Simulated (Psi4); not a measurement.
# F2 (SMILES FF): MP2/cc-pVTZ

What is the vertical ionisation energy of F2 at MP2/cc-pVTZ? 

The results are computed with Psi4 1.11.

4 further runs of the same task are left out: 4 that didn't finish.

**1. Starting point**

The species is F2 (2 atoms), meant as a singlet with charge 0. As SMILES, `FF`. The coordinates come from a PBE0-D4/def2-TZVP relaxation.

Bond lengths: F1–F2 1.376 Å.

**2. A single-point energy at MP2/cc-pVTZ**

The input, calc.in:

```
memory 1600 MB

molecule {
  F     -0.583900     0.212400    -0.295000
  F      0.583900    -0.212400     0.295000
  symmetry c1
  no_reorient
  no_com
}

set basis cc-pVTZ
set puream true
set e_convergence 1e-09
set d_convergence 1e-08
set scf_type pk
set num_frozen_docc 2
set mp2_type conv

e_tot, wfn = energy("mp2", return_wfn=True)
```

Run with:

```
$ psi4 calc.in calc.out -n 1
```

calc.out:

```text
[...]
  Running in c1 symmetry.
[...]
  Nuclear repulsion =   31.159450748216873
[...]
  Multiplicity = 1
[...]
  Nalpha       = 9
  Nbeta        = 9
[...]
    Number of basis functions: 60
[...]
   @RHF iter   1:  -198.73105997635491   -5.48197e-01   4.87315e-03 DIIS/ADIIS
[...]
   @RHF iter   8:  -198.75601330137562   -8.21387e-12   8.57955e-09 DIIS
[...]
    Orbital Energies [Eh]
    ---------------------
    Doubly Occupied:
       1A    -26.425196     2A    -26.424940     3A     -1.783228
       4A     -1.487078     5A     -0.816978     6A     -0.816978
       7A     -0.763551     8A     -0.657171     9A     -0.657171
[...]
  @RHF Final Energy:  -198.75601330137562
   => Energetics <=
    Nuclear Repulsion Energy =             31.1594507482168730
    One-Electron Energy =                -340.1663473915567124
    Two-Electron Energy =                 110.2508833419641974
    Total Energy =                       -198.7560133013756172
[...]
 Multipole Moments:
 ------------------------------------------------------------------------------------
     Multipole            Electronic (a.u.)      Nuclear  (a.u.)        Total (a.u.)
 ------------------------------------------------------------------------------------
 L = 1.  Multiply by 2.5417464519 to convert [e a0] to [Debye]
 Dipole X            :         -0.0000000            0.0000000           -0.0000000
 Dipole Y            :          0.0000000            0.0000000            0.0000000
 Dipole Z            :         -0.0000000            0.0000000           -0.0000000
 Magnitude           :                                                    0.0000000
[...]
	SCS-MP2 Total Energy (a.u.)        :  -199.26435707348091
	SOS-MP2 Total Energy (a.u.)        :  -199.22066461652079
	SCSN-MP2 Total Energy (a.u.)       :  -198.98670947412518
[...]
	SOS-PI-MP2 Total Energy (a.u.)     :  -199.29810650237832
[...]
	MP2 Total Energy (a.u.)            :  -199.27430010154367
[...]
```

Wall time 2.9 s (1 thread of Intel Xeon Platinum 8259CL at 2.50GHz (Skylake/Cascade Lake), shared host); peak memory 0.26 GiB.

**3. The doublet cation**

The input, job.py:

```python
import psi4

psi4.set_memory('1600 MB')
psi4.set_num_threads(1)
psi4.core.set_output_file('output.dat', False)

geom = psi4.geometry("""
1 2
F     -1.10341108     0.40137783    -0.55746921
F      1.10341108    -0.40137783     0.55746921
units au
symmetry c1
no_reorient
no_com
""")

options = {'basis': 'cc-pVTZ', 'reference': 'uhf', 'puream': True, 'e_convergence': 1e-09, 'd_convergence': 1e-08, 'scf_type': 'pk', 'num_frozen_docc': 2, 'mp2_type': 'conv', 'maxiter': 100}
psi4.set_options(options)

E, wfn = psi4.energy("mp2", molecule=geom, return_wfn=True)
print(f'mp2 energy: {E:.10f} Eh')
for k, v in sorted(psi4.core.scalar_variables().items()):
    print(f'{k:45s} {v:18.10f}')
```

Run with:

```
$ python job.py
```

output.dat:

```text
[...]
  Running in c1 symmetry.
[...]
  Nuclear repulsion =   31.159450805153512
[...]
  Multiplicity = 2
[...]
  Nalpha       = 9
  Nbeta        = 8
[...]
    Number of basis functions: 60
[...]
   @UHF iter   1:  -198.04087343614813    1.41990e-01   1.01952e-02 DIIS/ADIIS
[...]
   @UHF iter  11:  -198.16961917662897   -6.53699e-13   1.40252e-09 DIIS
[...]
   @S^2 Observed:                7.684704747E-01
[...]
    Orbital Energies [Eh]
    ---------------------
    Alpha Occupied:
       1A    -27.015366     2A    -27.015085     3A     -2.324301
       4A     -2.031852     5A     -1.392937     6A     -1.328912
       7A     -1.268316     8A     -1.252103     9A     -1.181941
    Alpha Virtual:
      10A     -0.382238    11A      0.448458    12A      0.468026
      13A      0.474487    14A      0.602327    15A      0.605890
      16A      0.628383    17A      0.733596    18A      1.326287
      19A      1.408747    20A      1.435974    21A      1.609526
      22A      1.609964    23A      1.865522    24A      1.865816
      25A      1.958267    26A      2.381571    27A      2.414336
[...]
  @UHF Final Energy:  -198.16961917662897
   => Energetics <=
    Nuclear Repulsion Energy =             31.1594508051535115
    One-Electron Energy =                -330.9971682479309720
    Two-Electron Energy =                 101.6680982661485189
    Total Energy =                       -198.1696191766289701
  UHF NO Occupations:
  HONO-2 :    7  A 1.9992479
  HONO-1 :    8  A 1.9921002
[...]
 Multipole Moments:
 ------------------------------------------------------------------------------------
     Multipole            Electronic (a.u.)      Nuclear  (a.u.)        Total (a.u.)
 ------------------------------------------------------------------------------------
 L = 1.  Multiply by 2.5417464519 to convert [e a0] to [Debye]
 Dipole X            :          0.0000000            0.0000000            0.0000000
 Dipole Y            :         -0.0000000            0.0000000           -0.0000000
 Dipole Z            :          0.0000000            0.0000000            0.0000000
 Magnitude           :                                                    0.0000000
[...]
	SCS-MP2 Total Energy (a.u.)        :  -198.69641250134740
	SOS-MP2 Total Energy (a.u.)        :  -198.64732765111708
	SCSN-MP2 Total Energy (a.u.)       :  -198.42878718584507
[...]
	SOS-PI-MP2 Total Energy (a.u.)     :  -198.72694573019842
[...]
	MP2 Total Energy (a.u.)            :  -198.71496412272668
[...]
```

The script printed:

```text
mp2 energy: -198.7149641227 Eh
CURRENT CORRELATION ENERGY                         -0.5453449461
CURRENT ENERGY                                   -198.7149641227
CURRENT REFERENCE ENERGY                         -198.1696191766
DD SOLVATION ENERGY                                 0.0000000000
HF KINETIC ENERGY                                 197.6676786839
HF POTENTIAL ENERGY                              -395.8372978605
HF TOTAL ENERGY                                  -198.1696191766
HF VIRIAL RATIO                                     2.0025393150
MP2 CORRELATION ENERGY                             -0.5453449461
MP2 DOUBLES ENERGY                                 -0.5453449461
MP2 OPPOSITE-SPIN CORRELATION ENERGY               -0.3980903954
MP2 SAME-SPIN CORRELATION ENERGY                   -0.1472545507
MP2 SINGLES ENERGY                                  0.0000000000
MP2 TOTAL ENERGY                                 -198.7149641227
NUCLEAR REPULSION ENERGY                           31.1594508052
ONE-ELECTRON ENERGY                              -330.9971682479
PCM POLARIZATION ENERGY                             0.0000000000
PE ENERGY                                           0.0000000000
SCF ITERATION ENERGY                             -198.1696191766
SCF ITERATIONS                                     11.0000000000
SCF TOTAL ENERGY                                 -198.1696191766
SCS(N)-MP2 CORRELATION ENERGY                      -0.2591680092
SCS(N)-MP2 TOTAL ENERGY                          -198.4287871858
SCS-MP2 CORRELATION ENERGY                         -0.5267933247
SCS-MP2 TOTAL ENERGY                             -198.6964125013
SCS-MP2-VDW CORRELATION ENERGY                     -0.5831829815
SCS-MP2-VDW TOTAL ENERGY                         -198.7528021581
SOS-MP2 CORRELATION ENERGY                         -0.4777084745
SOS-MP2 TOTAL ENERGY                             -198.6473276511
SOS-PI-MP2 CORRELATION ENERGY                      -0.5573265536
SOS-PI-MP2 TOTAL ENERGY                          -198.7269457302
TWO-ELECTRON ENERGY                               101.6680982661
```

Run time: 3.3 s. Hardware: 1 thread of Intel Xeon Platinum 8259CL at 2.50GHz (Skylake/Cascade Lake), shared host; peak memory 0.26 GiB.

**4. What came out**

Level: MP2/cc-pVTZ, 2 core orbitals frozen.

| quantity | value |
| --- | --- |
| singlet F2: total energy | -199.27430 Eh |
| singlet F2: HOMO energy (Hartree–Fock orbitals) | -17.88 eV |
| singlet F2: LUMO energy (Hartree–Fock orbitals) | 3.37 eV |
| singlet F2: HOMO–LUMO gap (Hartree–Fock orbitals) | 21.25 eV |
| singlet F2: correlation energy (2 core orbitals frozen) | -518.3 mEh |
| doublet cation: total energy | -198.71496 Eh |
| doublet cation: HOMO energy (Hartree–Fock orbitals) (highest over α and β) | -28.66 eV |
| doublet cation: LUMO energy (Hartree–Fock orbitals) (lowest over α and β) | -14.22 eV |
| doublet cation: correlation energy (2 core orbitals frozen) | -545.3 mEh |
| doublet cation: ⟨S²⟩ of the reference determinant | 0.768 |
| vertical ionisation energy (to the doublet cation) | 15.220 eV |

**Reading.** The vertical ionisation energy comes to 15.22 eV (1469 kJ/mol).
